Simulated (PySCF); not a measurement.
Lewis adducts of Zr(F)4. All species are isolated molecules in the gas phase. One relaxed conformer stands for each flexible species; it need not be the lowest. Strings in code marks are SMILES.

Method: PBE-D3(BJ)/def2-TZVP // BP86-D3(BJ)/def2-SVP in PySCF. All candidates: neutral, multiplicity 1. 

The HOMO–LUMO gap is 5.11 eV. The dipole moment is 0.35 D and the HOMO is -4.79 eV.

Question: Identify which member has these values.
A) `CN(C)C`
B) [Zr(F)4(CH3CN)]
C) `N`
D) `O`

Answer: A, `CN(C)C`. The others give `N`: 6.28 eV, 1.80 D, -6.15 eV; [Zr(F)4(CH3CN)]: 6.57 eV, 8.64 D, -8.78 eV; `O`: 6.82 eV, 2.07 D, -6.96 eV
